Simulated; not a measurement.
**PH4+ (singlet): inputs that go wrong at distance P1–H3 = 2.249 Å**

3 inputs are run for PH4+ (singlet) as typed; the log has to tell whether the result can be used and what must change.

The runs use an electronic-structure code, Gaussian basis; the settings change from run to run.

12 further runs of the same task are left out: 10 that didn't finish, 2 set aside as unsound or not needed.

**1. What is computed**

The geometry derives from a PBE0/def2-TZVP stationary point (not a proven minimum). One bond is set to the value named and the two fragments are kept rigid.

5 atoms, charge 1, spin multiplicity 1.

Atoms are counted from 1 here; the program's logs count them from 0.

Bond lengths: P1–H2 1.401 Å, P1–H4 1.401 Å, P1–H5 1.401 Å. Angles: H2–P1–H4 109.5°, H2–P1–H5 109.5°, H4–P1–H5 109.5°.

**2. Input 1**

File in.yaml:

```yaml
crystal:
  periodic: [false, false, false]
  atoms:
    - {symbol: P, position_ang: [0.014144, 0.014060, -0.014106]}
    - {symbol: H, position_ang: [0.821317, 0.824343, 0.794395]}
    - {symbol: H, position_ang: [-1.288051, -1.280426, 1.284584]}
    - {symbol: H, position_ang: [-0.792179, 0.821078, -0.826710]}
    - {symbol: H, position_ang: [0.824273, -0.797063, -0.818799]}
basis:
  gaussian: {orbitals: 6-31G}
total_charge: 1
magnetization: {spin_polarized: false}
hamiltonian: {xc: {name: r2SCAN}}
correlation: {method: mp4, electrons: valence}
accuracy: high
scf: {lower_state_search: off}
```

Launch:

```bash
> dft run in.yaml --threads 1 --pin off --events-out ev --progress --plain --max-ram 2393MiB
```

The log of the run:

```text
Error: YAML parse error: error: line 14 column 23: unknown variant `mp4`, expected one of mp2, rpa, ccsd, ccsd_t, bccd, bccd_t, ccsdt, ccsdt_q, ccsdt_q_b, ccsdtq, fci, sc_nevpt2, fic_nevpt4_sd, fic_mrcisd_q, fic_mrcisd_q_relaxed
  --> <input>:14:23
   |
12 | magnetization: {spin_polarized: false}
13 | hamiltonian: {xc: {name: r2SCAN}}
14 | correlation: {method: mp4, electrons: valence}
   |                       ^ unknown variant `mp4`, expected one of mp2, rpa, ccsd, ccsd_t, bccd, bccd_t, ccsdt, ccsdt_q, ccsdt_q_b, ccsdtq, fci, sc_nevpt2, fic_nevpt4_sd, fic_mrcisd_q, fic_mrcisd_q_relaxed
15 | accuracy: high
16 | scf: {lower_state_search: off}
   |
```

It took 0.03 s on 1 thread of Arm Neoverse V1, shared host.

Diagnosis: The run was refused. The method's name isn't one that the program knows. Cure: name one from the list in the message.

**3. Input 2**

File in.yaml:

```yaml
crystal:
  periodic: [false, false, false]
  atoms:
    - {symbol: P, position_ang: [0.014144, 0.014060, -0.014106]}
    - {symbol: H, position_ang: [0.821317, 0.824343, 0.794395]}
    - {symbol: H, position_ang: [-1.288051, -1.280426, 1.284584]}
    - {symbol: H, position_ang: [-0.792179, 0.821078, -0.826710]}
    - {symbol: H, position_ang: [0.824273, -0.797063, -0.818799]}
basis:
  gaussian: {orbitals: 6-31G}
total_charge: 1
magnetization: {spin_polarized: false}
correlation: {method: ccsdtqp, electrons: outside_noble_gas}
scf: {lower_state_search: off}
```

Launched as before.

The log of the run:

```text
Error: YAML parse error: error: line 13 column 23: unknown variant `ccsdtqp`, expected one of mp2, rpa, ccsd, ccsd_t, bccd, bccd_t, ccsdt, ccsdt_q, ccsdt_q_b, ccsdtq, fci, sc_nevpt2, fic_nevpt4_sd, fic_mrcisd_q, fic_mrcisd_q_relaxed
  --> <input>:13:23
   |
11 | total_charge: 1
12 | magnetization: {spin_polarized: false}
13 | correlation: {method: ccsdtqp, electrons: outside_noble_gas}
   |                       ^ unknown variant `ccsdtqp`, expected one of mp2, rpa, ccsd, ccsd_t, bccd, bccd_t, ccsdt, ccsdt_q, ccsdt_q_b, ccsdtq, fci, sc_nevpt2, fic_nevpt4_sd, fic_mrcisd_q, fic_mrcisd_q_relaxed
14 | scf: {lower_state_search: off}
   |
```

Wall time 0.03 s (1 thread of Arm Neoverse V1, shared host).

What is wrong: The run was refused. The method's name isn't one that the program knows. Cure: name one from the list in the message.

**4. Input 3**

File in.yaml:

```yaml
crystal:
  periodic: [false, false, false]
  atoms:
    - {symbol: P, position_ang: [0.014144, 0.014060, -0.014106]}
    - {symbol: H, position_ang: [0.821317, 0.824343, 0.794395]}
    - {symbol: H, position_ang: [-1.288051, -1.280426, 1.284584]}
    - {symbol: H, position_ang: [-0.792179, 0.821078, -0.826710]}
    - {symbol: H, position_ang: [0.824273, -0.797063, -0.818799]}
basis:
  gaussian: {orbitals: 6-31G}
total_charge: 1
correlation: {active_space: {window: {electrons: 2, orbitals: 2}}}
magnetization: {spin_polarized: true, initial_magnetization: 0}
```

Launched as before.

The log of the run:

```text
Error: invalid value for `correlation.active_space`: it starts from restricted Hartree–Fock orbitals; set hamiltonian.xc: hf without magnetization.spin_polarized
```

Wall time 0.03 s (1 thread of Arm Neoverse V1, shared host).

**Diagnosis.** The run was refused. An active space is asked on unrestricted orbitals. To mend it, drop spin_polarized: true.

**5. How the runs ended**

```tsv
input	level	ended	cause	time
1	'mp4'/6-31G	refused	the method's name isn't one that the program knows	0.03 s
2	'ccsdtqp'/6-31G	refused	the method's name isn't one that the program knows	0.03 s
3	CASSCF(2,2)/6-31G	refused	an active space is asked on unrestricted orbitals	0.03 s
```

3 refused.
